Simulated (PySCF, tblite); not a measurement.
# C2H6O2: protonation, NMR shifts

Wanted: protonation, NMR shifts for C2H6O2 (`OCCO`).

Computed with tblite 0.8.0 and PySCF 2.14.0 and routines of our own; the level stands in each step. Atoms count from 0.

## Step 1: The system as given

10 atoms, charge 0, multiplicity 1; geometry from: start built from the parent or by distance geometry.

## Step 2: Relaxing the molecule with GFN2-xTB

The job: settings as JSON, then the geometry in Å.

```
{"job": {"kind": "relax", "xc": "GFN2-xTB", "basis": "xTB"}, "charge": 0, "multiplicity": 1}
O      1.605100     0.490100    -0.371400
C      0.441900     0.591300     0.468100
C     -0.434700    -0.631300     0.271800
O     -0.867000    -0.640100    -1.119900
H      1.262900     0.100500    -1.190300
H     -0.083500     1.509000     0.236900
H      0.799800     0.636300     1.515900
H     -1.326600    -0.578000     0.914000
H      0.101400    -1.559400     0.460900
H     -1.481500     0.090900    -1.231100
```

On the command line:

```sh
> OMP_NUM_THREADS=1 python redox_run.py task.json out
```

This one command runs all jobs of the session in turn.

Output:

```text
step      E/eV     max force
  0    -420.38783    1.614
  1    -420.44989    0.399
  2    -420.45655    0.311
  3    -420.46120    0.201
  4    -420.46588    0.179
  5    -420.46783    0.131
  6    -420.46964    0.120
  7    -420.47099    0.122
  8    -420.47197    0.095
  9    -420.47261    0.070
 10    -420.47308    0.060
 11    -420.47343    0.065
 12    -420.47369    0.050
 13    -420.47388    0.035
 14    -420.47403    0.031
 15    -420.47413    0.030
 16    -420.47420    0.026
 17    -420.47427    0.024
 18    -420.47433    0.020
 19    -420.47436    0.014
 20    -420.47438    0.014
 21    -420.47440    0.014
 22    -420.47443    0.020
 23    -420.47446    0.019
 24    -420.47448    0.012
 25    -420.47449    0.009
```

The steps of the relaxation:

| step | energy from step 0 (eV) | largest force (eV/Å) |
| --- | --- | --- |
| 0 | 0.0000 | 1.6143 |
| 1 | -0.0621 | 0.3994 |
| 2 | -0.0687 | 0.3114 |
| 3 | -0.0734 | 0.2008 |
| 4 | -0.0781 | 0.1790 |
| 5 | -0.0800 | 0.1312 |
| 6 | -0.0818 | 0.1199 |
| 7 | -0.0832 | 0.1221 |
| 8 | -0.0841 | 0.0950 |
| 9 | -0.0848 | 0.0702 |
| 10 | -0.0852 | 0.0598 |
| 11 | -0.0856 | 0.0654 |
| 12 | -0.0859 | 0.0495 |
| 13 | -0.0861 | 0.0347 |
| 14 | -0.0862 | 0.0305 |
| 15 | -0.0863 | 0.0302 |
| 16 | -0.0864 | 0.0263 |
| 17 | -0.0864 | 0.0240 |
| 18 | -0.0865 | 0.0205 |
| 19 | -0.0865 | 0.0145 |
| 20 | -0.0865 | 0.0136 |
| 21 | -0.0866 | 0.0139 |
| 22 | -0.0866 | 0.0197 |
| 23 | -0.0866 | 0.0189 |
| 24 | -0.0867 | 0.0122 |
| 25 | -0.0867 | 0.0090 |

Close pairs (by a distance rule), those that changed most:

| bond | before (Å) | after (Å) | change (Å) |
| --- | --- | --- | --- |
| C2–O3 | 1.457 | 1.410 | -0.047 |
| O0–C1 | 1.438 | 1.404 | -0.034 |
| C1–H5 | 1.082 | 1.104 | +0.021 |
| C1–H6 | 1.108 | 1.092 | -0.016 |
| C1–C2 | 1.517 | 1.531 | +0.014 |
| C2–H8 | 1.088 | 1.092 | +0.004 |
| O3–H9 | 0.961 | 0.964 | +0.003 |
| C2–H7 | 1.100 | 1.098 | -0.003 |

The end geometry stands in the next job.

## Step 3: Infrared spectrum with GFN2-xTB

The job: settings as JSON, then the geometry in Å.

```
{"job": {"kind": "ir", "xc": "GFN2-xTB", "basis": "xTB"}, "charge": 0, "multiplicity": 1}
O      1.592681     0.499363    -0.356198
C      0.458812     0.583125     0.467006
C     -0.467661    -0.618017     0.258241
O     -0.905416    -0.688341    -1.080716
H      1.307407     0.128162    -1.202554
H     -0.098106     1.511579     0.253443
H      0.811839     0.618699     1.499734
H     -1.315315    -0.565339     0.953387
H      0.083826    -1.543926     0.434886
H     -1.450302     0.084004    -1.272287
```

Output:

```text
mode    cm-1     km/mol
  1     115.1      3.49
  2     306.4     27.52
  3     342.7    104.54
  4     402.1    200.68
  5     530.6     31.45
  6     884.2     16.42
  7     912.9     12.31
  8    1028.0     40.57
  9    1071.5     67.02
 10    1109.7     89.22
 11    1159.5      8.83
 12    1182.4     34.43
 13    1299.0      7.55
 14    1305.1     31.07
 15    1331.7     62.07
 16    1352.5     69.71
 17    1461.6      1.81
 18    1478.3      1.72
 19    2836.5     79.96
 20    2904.8     66.28
 21    2985.2     29.63
 22    2996.0     24.30
 23    3487.0     28.35
 24    3533.8      8.17
ZPE 215.427  H(298)-E 231.332  G(298)-E 143.525 kJ/mol  S 294.51 J/(mol K)
```

Which atoms move in the most intense modes:

| cm⁻¹ | km/mol | atoms |
| --- | --- | --- |
| 343 | 104.5 | H9 65 %, H4 20 % |
| 402 | 200.7 | H4 66 %, H9 19 % |
| 1072 | 67.0 | C2 27 %, O3 18 %, H6 14 %, O0 14 % |
| 1110 | 89.2 | C1 28 %, C2 22 %, O0 15 %, H8 13 % |
| 1332 | 62.1 | H8 30 %, H9 25 %, C2 13 % |
| 1352 | 69.7 | H6 21 %, H4 20 %, C1 17 %, H5 15 % |
| 2836 | 80.0 | H5 93 % |
| 2905 | 66.3 | H7 93 % |

## Step 4: Geometry optimisation at PBE0-D3(BJ)/def2-SVP

The job, as its differences from that of step 3:

```diff
@@ -1,2 +1,2 @@
-{"job": {"kind": "ir", "xc": "GFN2-xTB", "basis": "xTB"}, "charge": 0, "multiplicity": 1}
+{"job": {"xc": "PBE0", "basis": "def2-SVP", "d3": "d3bj", "grid": 1, "kind": "geom"}, "charge": 0, "multiplicity": 1}
 O      1.592681     0.499363    -0.356198
```

Output:

```text
step   0  E = -229.82722413  max force = 0.014772
step   1  E = -229.82802373  max force = 0.006811
step   2  E = -229.82840719  max force = 0.002801
step   3  E = -229.82846508  max force = 0.000788
step   4  E = -229.82847566  max force = 0.000312
optimisation converged
```

Run time: 9.8 s. Hardware: 1 thread of Arm Neoverse V1, shared host.

Along the way:

| step | energy from step 0 (eV) | largest force component (eV/Å) |
| --- | --- | --- |
| 0 | 0.0000 | 0.7596 |
| 1 | -0.0218 | 0.3502 |
| 2 | -0.0322 | 0.1440 |
| 3 | -0.0338 | 0.0405 |
| 4 | -0.0341 | 0.0160 |

Distances of close pairs at the start and the end, largest changes first:

| bond | before (Å) | after (Å) | change (Å) |
| --- | --- | --- | --- |
| C1–C2 | 1.531 | 1.516 | -0.015 |
| C1–H6 | 1.092 | 1.103 | +0.011 |
| C1–H5 | 1.104 | 1.114 | +0.010 |
| C2–H7 | 1.098 | 1.107 | +0.009 |
| C2–H8 | 1.092 | 1.101 | +0.009 |
| O0–C1 | 1.404 | 1.395 | -0.009 |
| O3–H9 | 0.964 | 0.964 | -0.001 |
| C2–O3 | 1.410 | 1.411 | +0.001 |

The next job starts from the end point, and lists it.

| at the end point | value |
| --- | --- |
| point group (found at 0.08 Å tolerance) | C1 |
| rotational constants (GHz, main isotopes) | 15.023, 5.875, 4.778 |
| dipole moment (D) | 2.36 |

## Step 5: Harmonic vibrations (C₂H₆O₂): PBE0-D3(BJ)/def2-SVP

The job: settings as JSON, then the geometry in Å.

```
{"job": {"xc": "PBE0", "basis": "def2-SVP", "d3": "d3bj", "grid": 2, "kind": "hessian"}, "charge": 0, "multiplicity": 1}
O      1.474971     0.164071    -0.800014
C      0.635397     0.565500     0.239139
C     -0.457496    -0.460925     0.465952
O     -1.114953    -0.743852    -0.750130
H      0.890250    -0.250425    -1.450136
H      0.165972     1.554163     0.032156
H      1.238192     0.689502     1.154472
H     -1.158633    -0.127409     1.254605
H     -0.007883    -1.410275     0.796176
H     -1.659102     0.017635    -0.980134
```

Output:

```text
coarse grid: 8064 points
cycle   1  E = -229.6726800997  dE =  4.156e-01  |g| = 7.794e-01  |ddm| = 2.962e+00
cycle   2  E = -229.5704420164  dE =  1.022e-01  |g| = 1.078e+00  |ddm| = 1.576e+00
cycle   3  E = -229.7852124301  dE = -2.148e-01  |g| = 6.416e-02  |ddm| = 9.919e-01
cycle   4  E = -229.7859917469  dE = -7.793e-04  |g| = 2.424e-02  |ddm| = 7.375e-02
cycle   5  E = -229.7861335659  dE = -1.418e-04  |g| = 5.666e-03  |ddm| = 2.718e-02
cycle   6  E = -229.7861405176  dE = -6.952e-06  |g| = 7.160e-04  |ddm| = 5.718e-03
final grid: 77064 points
cycle   7  E = -229.8284798749  dE = -1.807e-05  |g| = 9.153e-03  |ddm| = 2.096e-02
cycle   8  E = -229.8284643794  dE =  1.550e-05  |g| = 1.287e-02  |ddm| = 1.547e-02
cycle   9  E = -229.8284966862  dE = -3.231e-05  |g| = 5.850e-04  |ddm| = 9.191e-03
cycle  10  E = -229.8284967620  dE = -7.576e-08  |g| = 1.268e-04  |ddm| = 6.916e-04
cycle  11  E = -229.8284967654  dE = -3.445e-09  |g| = 2.093e-05  |ddm| = 1.237e-04
cycle  12  E = -229.8284967655  dE = -5.787e-11  |g| = 1.409e-05  |ddm| = 3.143e-05
cycle  13  E = -229.8284967655  dE = -3.490e-11  |g| = 1.016e-06  |ddm| = 1.085e-05
converged SCF energy = -229.8284967655

mode    cm-1
  1     189.1
  2     334.4
  3     357.8
  4     532.6
  5     570.1
  6     889.2
  7     915.2
  8    1066.1
  9    1118.0
 10    1157.9
 11    1219.4
 12    1240.2
 13    1369.6
 14    1379.4
 15    1398.7
 16    1446.3
 17    1476.8
 18    1494.3
 19    2955.0
 20    3035.0
 21    3098.1
 22    3129.2
 23    3808.0
 24    3868.8
ZPE 227.584  H(298)-E 242.586  G(298)-E 156.767 kJ/mol  S 287.84 J/(mol K)
```

Run time: 66 s. Hardware: 1 thread of Arm Neoverse V1, shared host; peak memory 1.3 GiB.

Zero-point energy 227.58 kJ/mol (xTB gave 215.43).

## Step 6: Single point (C₂H₆O₂): wB97X-D3(BJ)/def2-TZVP

Geometry: PBE0-D3(BJ)/def2-SVP.

The job, as its differences from that of step 5:

```diff
@@ -1,2 +1,2 @@
-{"job": {"xc": "PBE0", "basis": "def2-SVP", "d3": "d3bj", "grid": 2, "kind": "hessian"}, "charge": 0, "multiplicity": 1}
+{"job": {"kind": "sp", "xc": "wB97X", "basis": "def2-TZVP", "d3": "d3bj", "grid": 2}, "charge": 0, "multiplicity": 1}
 O      1.474971     0.164071    -0.800014
```

Output:

```text
coarse grid: 8064 points
cycle   1  E = -230.3062202072  dE =  5.149e-01  |g| = 7.975e-01  |ddm| = 2.089e+00
cycle   2  E = -230.3040351859  dE =  2.185e-03  |g| = 8.564e-01  |ddm| = 9.810e-01
cycle   3  E = -230.4222964238  dE = -1.183e-01  |g| = 4.145e-02  |ddm| = 4.642e-01
cycle   4  E = -230.4226672437  dE = -3.708e-04  |g| = 9.575e-03  |ddm| = 3.604e-02
cycle   5  E = -230.4226966251  dE = -2.938e-05  |g| = 2.012e-03  |ddm| = 1.538e-02
cycle   6  E = -230.4226977747  dE = -1.150e-06  |g| = 1.044e-03  |ddm| = 3.324e-03
final grid: 77064 points
cycle   7  E = -230.4205499753  dE = -4.562e-05  |g| = 5.394e-03  |ddm| = 2.413e-02
cycle   8  E = -230.4205498540  dE =  1.213e-07  |g| = 5.443e-03  |ddm| = 4.937e-03
cycle   9  E = -230.4205545332  dE = -4.679e-06  |g| = 3.228e-04  |ddm| = 2.566e-03
cycle  10  E = -230.4205545551  dE = -2.191e-08  |g| = 1.241e-04  |ddm| = 3.658e-04
cycle  11  E = -230.4205545589  dE = -3.802e-09  |g| = 2.415e-05  |ddm| = 1.313e-04
converged SCF energy = -230.4205545589
```

Run time: 4.7 s. Hardware: 1 thread of Arm Neoverse V1, shared host; peak memory 0.58 GiB.

## Step 7: Optimising the geometry with GFN2-xTB

This step treats C2H7O2+, `OCC[OH2+]`.

The job: settings as JSON, then the geometry in Å.

```
{"job": {"kind": "relax", "xc": "GFN2-xTB", "basis": "xTB"}, "charge": 1, "multiplicity": 1}
O      1.491200     0.158000    -0.805300
C      0.624700     0.574200     0.216100
C     -0.440000    -0.468500     0.469100
O     -1.117400    -0.729200    -0.770700
H      0.887000    -0.254300    -1.438800
H      0.155000     1.552400     0.023400
H      1.238600     0.695300     1.143500
H     -1.147200    -0.118400     1.259600
H      0.001100    -1.417100     0.794900
H     -1.668500     0.015000    -0.974800
H      2.453100     0.257400    -0.788300
```

Output:

```text
step      E/eV     max force
  0    -421.06178    3.198
  1    -421.20530    0.831
  2    -421.24597    0.718
  3    -421.29773    0.584
  4    -421.33093    0.574
  5    -421.37348    0.709
  6    -421.40986    0.726
  7    -421.45555    0.625
  8    -421.50024    0.622
  9    -421.53718    0.575
 10    -421.56038    0.451
 11    -421.57407    0.509
 12    -421.58718    0.388
 13    -421.60084    0.291
 14    -421.61486    0.328
 15    -421.62804    0.376
 16    -421.64792    0.484
 17    -421.67409    0.536
 18    -421.70059    0.441
 19    -421.72065    0.416
 20    -421.73840    0.436
 21    -421.75433    0.354
 22    -421.76693    0.588
 23    -421.77686    0.321
 24    -421.78530    0.281
 25    -421.79263    0.238
 26    -421.79586    0.145
 27    -421.79812    0.155
 28    -421.79988    0.151
 29    -421.80198    0.132
 30    -421.80340    0.103
 31    -421.80427    0.077
 32    -421.80494    0.086
 33    -421.80569    0.076
 34    -421.80650    0.087
 35    -421.80726    0.096
 36    -421.80790    0.079
 37    -421.80859    0.079
 38    -421.80956    0.087
 39    -421.81075    0.110
 40    -421.81186    0.090
 41    -421.81274    0.087
 42    -421.81355    0.079
 43    -421.81429    0.073
 44    -421.81479    0.058
 45    -421.81510    0.044
 46    -421.81534    0.043
 47    -421.81556    0.036
 48    -421.81567    0.024
 49    -421.81571    0.013
 50    -421.81574    0.012
 51    -421.81576    0.016
 52    -421.81579    0.015
 53    -421.81581    0.013
 54    -421.81583    0.013
 55    -421.81585    0.014
 56    -421.81588    0.020
 57    -421.81592    0.018
 58    -421.81595    0.014
 59    -421.81597    0.013
 60    -421.81599    0.012
 61    -421.81602    0.016
 62    -421.81604    0.013
 63    -421.81605    0.008
```

Along the way: (not every step is listed)

| step | energy from step 0 (eV) | largest force (eV/Å) |
| --- | --- | --- |
| 0 | 0.0000 | 3.1985 |
| 1 | -0.1435 | 0.8307 |
| 2 | -0.1842 | 0.7181 |
| 3 | -0.2360 | 0.5836 |
| 4 | -0.2692 | 0.5742 |
| 5 | -0.3117 | 0.7086 |
| 6 | -0.3481 | 0.7257 |
| 7 | -0.3938 | 0.6254 |
| 8 | -0.4385 | 0.6219 |
| 13 | -0.5391 | 0.2911 |
| 18 | -0.6388 | 0.4407 |
| 23 | -0.7151 | 0.3210 |
| 28 | -0.7381 | 0.1513 |
| 33 | -0.7439 | 0.0765 |
| 38 | -0.7478 | 0.0867 |
| 43 | -0.7525 | 0.0726 |
| 48 | -0.7539 | 0.0239 |
| 53 | -0.7540 | 0.0130 |
| 58 | -0.7542 | 0.0145 |
| 59 | -0.7542 | 0.0135 |
| 60 | -0.7542 | 0.0120 |
| 61 | -0.7542 | 0.0161 |
| 62 | -0.7543 | 0.0127 |
| 63 | -0.7543 | 0.0079 |

Close pairs (by a distance rule), those that changed most:

| bond | before (Å) | after (Å) | change (Å) |
| --- | --- | --- | --- |
| O0–H4 | 0.968 | 1.140 | +0.172 |
| O0–C1 | 1.403 | 1.444 | +0.041 |
| C1–C2 | 1.512 | 1.548 | +0.036 |
| C1–H6 | 1.119 | 1.087 | -0.031 |
| C2–H7 | 1.117 | 1.088 | -0.029 |
| O3–H9 | 0.948 | 0.968 | +0.020 |
| C2–O3 | 1.437 | 1.426 | -0.010 |
| C1–H5 | 1.102 | 1.093 | -0.009 |

The final coordinates are the input of the step that follows.

## Step 8: Harmonic vibrations with GFN2-xTB

The job: settings as JSON, then the geometry in Å.

```
{"job": {"kind": "ir", "xc": "GFN2-xTB", "basis": "xTB"}, "charge": 1, "multiplicity": 1}
O      1.330933     0.433715    -0.926190
C      0.705571     0.682155     0.351382
C     -0.378043    -0.416478     0.472941
O     -0.720759    -0.751542    -0.870444
H      0.460819    -0.182536    -1.329602
H      0.263889     1.679435     0.284494
H      1.423113     0.660824     1.168012
H     -1.234958    -0.086171     1.055772
H      0.030180    -1.323850     0.925712
H     -1.532186    -0.309903    -1.160357
H      2.129009    -0.120965    -0.843012
```

Output:

```text
mode    cm-1     km/mol
  1     181.5     28.67
  2     348.0     92.63
  3     476.3    712.35
  4     608.6      8.75
  5     651.9     11.22
  6     784.9    653.47
  7     877.6    443.22
  8     936.9      7.41
  9     991.9     48.58
 10    1031.5    218.35
 11    1054.0     49.08
 12    1079.8    395.68
 13    1157.5     35.68
 14    1204.5     92.28
 15    1238.7     92.91
 16    1275.2    107.30
 17    1289.5     55.13
 18    1297.5     54.88
 19    1441.5     34.90
 20    1452.0     14.57
 21    1573.2    320.52
 22    2996.6      0.93
 23    3015.4      0.28
 24    3048.8      1.15
 25    3062.8      1.58
 26    3359.9    112.93
 27    3467.9     93.70
ZPE 238.679  H(298)-E 253.590  G(298)-E 168.048 kJ/mol  S 286.91 J/(mol K)
```

Which atoms move in the most intense modes:

| cm⁻¹ | km/mol | atoms |
| --- | --- | --- |
| 476 | 712.4 | H10 36 %, H4 23 %, O3 21 %, O0 13 % |
| 785 | 653.5 | H4 31 %, O0 16 %, C1 11 %, O3 11 % |
| 878 | 443.2 | H7 16 %, H6 15 %, H4 12 %, H8 11 % |
| 1032 | 218.3 | C2 27 %, C1 24 %, O0 17 %, O3 15 % |
| 1080 | 395.7 | C2 24 %, O3 19 %, O0 13 %, H4 11 % |
| 1275 | 107.3 | H4 24 %, H5 20 %, H6 17 %, C1 11 % |
| 1573 | 320.5 | H4 93 % |
| 3360 | 112.9 | H10 94 % |

## Step 9: Relaxing the molecule at PBE0-D3(BJ)/def2-SVP

This step treats C₂H₇O₂+, `OCC[OH2+]`.

The job, as its differences from that of step 8:

```diff
@@ -1,2 +1,2 @@
-{"job": {"kind": "ir", "xc": "GFN2-xTB", "basis": "xTB"}, "charge": 1, "multiplicity": 1}
+{"job": {"xc": "PBE0", "basis": "def2-SVP", "d3": "d3bj", "grid": 1, "kind": "geom"}, "charge": 1, "multiplicity": 1}
 O      1.330933     0.433715    -0.926190
```

Output:

```text
step   0  E = -230.14891367  max force = 0.016028
step   1  E = -230.14659550  max force = 0.037543
step   2  E = -230.14914625  max force = 0.007916
step   3  E = -230.14962506  max force = 0.010168
step   4  E = -230.15009628  max force = 0.005798
step   5  E = -230.15034741  max force = 0.002615
step   6  E = -230.15055933  max force = 0.001782
step   7  E = -230.15072779  max force = 0.002190
step   8  E = -230.15091518  max force = 0.001632
step   9  E = -230.15100606  max force = 0.000766
step  10  E = -230.15102368  max force = 0.000794
step  11  E = -230.15103399  max force = 0.000406
optimisation converged
```

Run time: 28 s. Hardware: 1 thread of Arm Neoverse V1, shared host.

Along the way: (the energy doesn't fall at every step)

| step | energy from step 0 (eV) | largest force component (eV/Å) |
| --- | --- | --- |
| 0 | 0.0000 | 0.8242 |
| 1 | 0.0631 | 1.9305 |
| 2 | -0.0063 | 0.4071 |
| 3 | -0.0194 | 0.5229 |
| 4 | -0.0322 | 0.2981 |
| 5 | -0.0390 | 0.1345 |
| 6 | -0.0448 | 0.0916 |
| 7 | -0.0494 | 0.1126 |
| 8 | -0.0545 | 0.0839 |
| 9 | -0.0569 | 0.0394 |
| 10 | -0.0574 | 0.0408 |
| 11 | -0.0577 | 0.0209 |

Distances of close pairs at the start and the end, largest changes first:

| bond | before (Å) | after (Å) | change (Å) |
| --- | --- | --- | --- |
| O0–H4 | 1.140 | 1.100 | -0.040 |
| O0–C1 | 1.444 | 1.463 | +0.019 |
| C2–H7 | 1.088 | 1.098 | +0.010 |
| C1–C2 | 1.548 | 1.539 | -0.009 |
| C1–H6 | 1.087 | 1.097 | +0.009 |
| C2–H8 | 1.093 | 1.099 | +0.006 |
| C2–O3 | 1.426 | 1.431 | +0.005 |
| C1–H5 | 1.093 | 1.097 | +0.004 |

The end geometry stands in the next job.

| at the end point | value |
| --- | --- |
| point group (found at 0.08 Å tolerance) | C1 |
| rotational constants (GHz, main isotopes) | 12.619, 6.972, 4.975 |

## Step 10: Harmonic vibrations (C₂H₇O₂+): PBE0-D3(BJ)/def2-SVP

The job: settings as JSON, then the geometry in Å.

```
{"job": {"xc": "PBE0", "basis": "def2-SVP", "d3": "d3bj", "grid": 2, "kind": "hessian"}, "charge": 1, "multiplicity": 1}
O      1.511336    -0.015230    -0.709859
C      0.843201     0.348717     0.539783
C     -0.607294    -0.117064     0.324061
O     -0.751767    -0.182051    -1.098047
H      0.598388    -0.143135    -1.309720
H      0.943997     1.438633     0.615821
H      1.347140    -0.130467     1.387593
H     -1.328770     0.571477     0.783019
H     -0.779300    -1.127558     0.720545
H     -1.348618     0.488633    -1.462283
H      2.045333    -0.827846    -0.663325
```

Output:

```text
coarse grid: 8688 points
cycle   1  E = -230.0552000865  dE =  7.052e-01  |g| = 5.321e-01  |ddm| = 3.009e+00
cycle   2  E = -230.0330377544  dE =  2.216e-02  |g| = 6.393e-01  |ddm| = 7.502e-01
cycle   3  E = -230.1059409273  dE = -7.290e-02  |g| = 7.333e-02  |ddm| = 4.515e-01
cycle   4  E = -230.1069863613  dE = -1.045e-03  |g| = 1.477e-02  |ddm| = 6.153e-02
cycle   5  E = -230.1070111597  dE = -2.480e-05  |g| = 9.105e-03  |ddm| = 1.433e-02
cycle   6  E = -230.1070261443  dE = -1.498e-05  |g| = 6.145e-04  |ddm| = 5.942e-03
cycle   7  E = -230.1070262207  dE = -7.642e-08  |g| = 1.616e-04  |ddm| = 6.342e-04
final grid: 82440 points
cycle   8  E = -230.1510111174  dE = -2.946e-05  |g| = 9.896e-03  |ddm| = 2.169e-02
cycle   9  E = -230.1509958795  dE =  1.524e-05  |g| = 1.341e-02  |ddm| = 1.511e-02
cycle  10  E = -230.1510307836  dE = -3.490e-05  |g| = 6.016e-04  |ddm| = 8.608e-03
cycle  11  E = -230.1510308605  dE = -7.696e-08  |g| = 1.681e-04  |ddm| = 6.380e-04
cycle  12  E = -230.1510308665  dE = -5.975e-09  |g| = 1.941e-05  |ddm| = 1.351e-04
cycle  13  E = -230.1510308665  dE = -4.434e-11  |g| = 1.389e-05  |ddm| = 2.315e-05
cycle  14  E = -230.1510308666  dE = -3.581e-11  |g| = 1.229e-06  |ddm| = 9.267e-06
converged SCF energy = -230.1510308666

mode    cm-1
  1     129.5
  2     284.1
  3     420.8
  4     538.8
  5     632.4
  6     832.4
  7     923.6
  8     937.4
  9    1017.4
 10    1053.8
 11    1092.4
 12    1134.3
 13    1214.6
 14    1308.5
 15    1330.5
 16    1399.8
 17    1431.5
 18    1484.9
 19    1494.6
 20    1511.2
 21    2127.8
 22    3121.4
 23    3142.1
 24    3196.3
 25    3224.8
 26    3765.5
 27    3829.1
ZPE 254.681  H(298)-E 270.092  G(298)-E 183.293 kJ/mol  S 291.13 J/(mol K)
```

It took 94 s on 1 thread of Arm Neoverse V1, shared host; peak memory 1.3 GiB.

Zero-point energy 254.68 kJ/mol (xTB gave 238.68).

## Step 11: Single point (C₂H₇O₂+): wB97X-D3(BJ)/def2-TZVP

Geometry: PBE0-D3(BJ)/def2-SVP.

The job, as its differences from that of step 10:

```diff
@@ -1,2 +1,2 @@
-{"job": {"xc": "PBE0", "basis": "def2-SVP", "d3": "d3bj", "grid": 2, "kind": "hessian"}, "charge": 1, "multiplicity": 1}
+{"job": {"kind": "sp", "xc": "wB97X", "basis": "def2-TZVP", "d3": "d3bj", "grid": 2}, "charge": 1, "multiplicity": 1}
 O      1.511336    -0.015230    -0.709859
```

Output:

```text
coarse grid: 8688 points
cycle   1  E = -230.6669324520  dE =  8.701e-01  |g| = 5.925e-01  |ddm| = 2.101e+00
cycle   2  E = -230.6961230833  dE = -2.919e-02  |g| = 5.088e-01  |ddm| = 5.776e-01
cycle   3  E = -230.7379268883  dE = -4.180e-02  |g| = 6.824e-02  |ddm| = 2.404e-01
cycle   4  E = -230.7387320550  dE = -8.052e-04  |g| = 2.042e-02  |ddm| = 5.415e-02
cycle   5  E = -230.7388137694  dE = -8.171e-05  |g| = 6.670e-03  |ddm| = 2.069e-02
cycle   6  E = -230.7388222906  dE = -8.521e-06  |g| = 2.006e-03  |ddm| = 6.019e-03
final grid: 82440 points
cycle   7  E = -230.7374753383  dE = -6.579e-05  |g| = 5.503e-03  |ddm| = 2.321e-02
cycle   8  E = -230.7374760534  dE = -7.152e-07  |g| = 5.155e-03  |ddm| = 4.488e-03
cycle   9  E = -230.7374802736  dE = -4.220e-06  |g| = 4.168e-04  |ddm| = 2.265e-03
cycle  10  E = -230.7374803079  dE = -3.436e-08  |g| = 1.743e-04  |ddm| = 3.620e-04
cycle  11  E = -230.7374803146  dE = -6.634e-09  |g| = 4.246e-05  |ddm| = 1.313e-04
converged SCF energy = -230.7374803146
```

Wall time 5.4 s (1 thread of Arm Neoverse V1, shared host); peak memory 0.59 GiB.

[end of part 1 of 2]
